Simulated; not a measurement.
The input, for the program:

```yaml
crystal:
  periodic: [false, false, false]
  atoms:
    - {symbol: Li, position_ang: [0.000000, 0.000000, 2.131895]}
    - {symbol: Mg, position_ang: [0.000000, 0.000000, -0.303688]}
    - {symbol: H, position_ang: [0.000000, 0.000000, -1.828208]}
basis:
  gaussian: {orbitals: def2-mTZVP}
magnetization: {spin_polarized: true, initial_magnetization: 0}
correlation: {method: ccsd_t, electrons: outside_noble_gas}
```

```sh
$ dft run in.yaml --threads 1 --pin off --events-out ev --progress --plain --max-ram 2393MiB
```

Question: Roughly how long does this take on 1 thread of Intel Xeon, shared host, and how much host memory?

Answer: 0.42 s wall and 0.09 GiB.

```
285 factors; integrals over basis functions are off by at most 3.9e-4 eV
mean field evaluation 1: about -5648.0389 eV, gradient 4.9e0 eV
mean field evaluation 2: about -5648.0427 eV, gradient 4.9e0 eV
mean field evaluation 4: about -5648.4606 eV, gradient 2.6e-1 eV
mean field evaluation 8: about -5648.4613 eV, gradient 5.3e-7 eV
mean field evaluation 16: about -5648.4612 eV, gradient 5.7e-2 eV
mean field evaluation 32: about -5646.1845 eV, gradient 1.9e0 eV
mean field -5648.46126413 eV, -207.5771227924 hartree, gradient 2.2e-6 eV, S^2 0.000000; 5 other end points of the search recorded, 0 dependent functions left out
determinant -5648.46126413 eV, -207.5771227924 hartree, with singles and doubles -5649.57677964 eV, -207.6181172312 hartree
determinant -5646.25651965 eV, -207.4960999272 hartree, with singles and doubles -5647.23861143 eV, -207.5321911343 hartree
6 core orbitals not correlated: weight in the atoms' cores, before any rotation towards them, 1.000 or more for the frozen orbitals, at most 0.000 for the correlated occupied ones
reference -5648.46126413 eV, -207.5771227924 hartree; 2, 2 occupied and 17, 17 virtual orbitals, 285 factors
second order -0.73459644 eV of doubles, -0.00000000 eV of singles
cycle   1  -1.10596890 eV  change   -1.7e-2 eV  update   1.4e-2
cycle   2  -1.11041983 eV  change   -4.5e-3 eV  update   4.2e-3
cycle   3  -1.11292367 eV  change   -2.5e-3 eV  update   1.5e-3
cycle   4  -1.11338290 eV  change   -4.6e-4 eV  update   5.7e-4
cycle   5  -1.11352950 eV  change   -1.5e-4 eV  update   3.0e-4
cycle   6  -1.11353888 eV  change   -9.4e-6 eV  update   1.3e-4
cycle   7  -1.11355454 eV  change   -1.6e-5 eV  update   4.7e-5
cycle   8  -1.11356561 eV  change   -1.1e-5 eV  update   1.9e-5
cycle   9  -1.11356933 eV  change   -3.7e-6 eV  update   9.7e-6
cycle  10  -1.11356657 eV  change    2.8e-6 eV  update   4.7e-6
perturbative correction -0.01111659 eV, -0.0004085273 hartree
Total energy: -5649.58594730 eV, -207.6184541362 hartree
```

The T1 diagnostic is 0.025.
